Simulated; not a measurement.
Task: vertical energies of changing the electron count of C3H6OS, SMILES C=C(S)CO, with the program's Python interface. Give the script and its output. Settings (for the species named): r2SCAN, def2-SVPD basis, multiplicity 1.

```xyz
11

C    -1.6113   -0.2797    0.2250
C    -0.3403   -0.4226    0.0910
S     0.2226   -1.9631   -0.4729
C     0.7413    0.6696    0.4115
O     1.4908    0.9201   -0.7343
H    -2.3736   -1.0043   -0.0220
H    -2.0441    0.7121    0.5585
H     1.5919   -1.6179   -0.5806
H     0.1832    1.6125    0.7470
H     1.3154    0.3507    1.2668
H     0.8896    0.9656   -1.4693
```

`c3h6os.py`
```python
# -*- coding: utf-8 -*-
import dft as az


def energy_of(molecule, charge=0, unpaired=0):
    calc = (
        molecule.calculation()
        .basis(gaussian="def2-SVPD")
        .functional("r2scan")
        .scf(lower_state_search="standard")
    )
    if charge:
        calc = calc.charge(charge)
    if unpaired:
        calc = calc.spin("collinear", total=unpaired)
    return calc.run(threads=1).report["free_energy_ev"]

GEOMETRY = """
C    -1.61130   -0.27970    0.22500
C    -0.34030   -0.42260    0.09100
S     0.22260   -1.96310   -0.47290
C     0.74130    0.66960    0.41150
O     1.49080    0.92010   -0.73430
H    -2.37360   -1.00430   -0.02200
H    -2.04410    0.71210    0.55850
H     1.59190   -1.61790   -0.58060
H     0.18320    1.61250    0.74700
H     1.31540    0.35070    1.26680
H     0.88960    0.96560   -1.46930
"""

mol = az.Crystal.molecule()
for line in GEOMETRY.strip().splitlines():
    symbol, *xyz = line.split()
    mol = mol.atom(symbol, [float(v) for v in xyz])

parent = energy_of(mol, 0, 0)
cation = energy_of(mol, 1, 1)
print(f"E(N)   = {parent:.5f} eV")
print(f"E(N-1) = {cation:.5f} eV  (1 unpaired)")
print(f"vertical ionisation energy {cation - parent:.3f} eV")
anion = energy_of(mol, -1, 1)
print(f"E(N+1) = {anion:.5f} eV  (1 unpaired)")
print(f"vertical electron affinity {parent - anion:.3f} eV" + ("" if anion < parent else " (unbound in this basis)"))
print(f"fundamental gap IP - EA = {cation + anion - 2 * parent:.3f} eV")
```

```console
$ python c3h6os.py
E(N)   = -16079.48450 eV
E(N-1) = -16070.84161 eV  (1 unpaired)
vertical ionisation energy 8.643 eV
E(N+1) = -16078.18040 eV  (1 unpaired)
vertical electron affinity -1.304 eV (unbound in this basis)
fundamental gap IP - EA = 9.947 eV
```

At this unrelaxed geometry removing an electron costs 8.64 eV and an added one is unbound in this basis (by 1.30 eV).

Caveats:
- These settings explore the input space; basis and method may be short of convergence.
- The geometry is a force-field or estimated start, not a minimum of this method, and the basis set is short of its limit. All parts are taken at fixed geometry, without zero-point energy. At an unrelaxed start these energies can be a whole eV from those at the minimum, and a small affinity can change sign.
- A negative electron affinity means that the anion is unbound here; its size hangs on the basis and tends to about zero as the basis grows, and so does its part in any gap built on it.
- It ran for 110 s on 1 thread of Arm Neoverse V2 (shared host), peak memory 0.59 GiB.

(A comment or docstring line of the script was reworded after the run, the code is as it ran; lines on the test bed's own set-up are left out of the output.)
